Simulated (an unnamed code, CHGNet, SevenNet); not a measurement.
How the formation enthalpy of 1T (CdI2-type) PdTe2 moves with the method

No measured value is used here.

```csv
level (code),value (eV/atom)
CHGNet 0.3.0,-0.526
SevenNet-l3i5,-0.352
LDA (unnamed code),…
PBE (unnamed code),-0.328
PBEsol (unnamed code),-0.368
HSE06 (unnamed code),-0.410
PBE0 (unnamed code),…
```

### Question
Fill in the missing entries.

### Answer

- LDA (unnamed code), value (eV/atom): -0.378
- PBE0 (unnamed code), value (eV/atom): -0.399

Density-functional levels without +SOC have no spin–orbit coupling, which shifts binding energies of heavy elements. CHGNet 0.3.0: the energies of CHGNet 0.3.0 can hold anion corrections fitted to measured formation enthalpies. LDA: LDA has no dispersion term either, though it tends to give short spacings of layers, chains or molecules. PBE, PBEsol, HSE06, PBE0: the cell comes from a level without a dispersion term, which matters for the spacing of layers, chains or molecules. Each level is taken at its own relaxed cell. Cutoffs and k meshes differ between the levels. The unnamed code's density-functional and Hartree–Fock values are scalar-relativistic unless marked +SOC, with PAW data made under PBE.

Machine-learned potentials (CHGNet 0.3.0, SevenNet-l3i5) are trained on DFT data: a solid inside that data is no test of them.
